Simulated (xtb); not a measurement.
Input for xtb:
```
$ xtb mol.xyz --gfn 1 --chrg 1 --uhf 0 --json

# file mol.xyz
4

Si     0.00172380     0.00046639     0.05606838
H     -0.01025152     1.41163100    -0.27334508
H      1.21691602    -0.70748096    -0.29344641
H     -1.23079768    -0.71067955    -0.21816587
```

**Question.** What is the computed total energy (GFN1-xTB in xtb)?

**Answer.** -2.924864 Ha

**Question.** What partial charges in atom order does GFN1-xTB give?

**Answer.** Si1 0.75, H2 0.08, H3 0.08, H4 0.08

**Question.** What HOMO-LUMO gap does GFN1-xTB give?

**Answer.** 4.21 eV
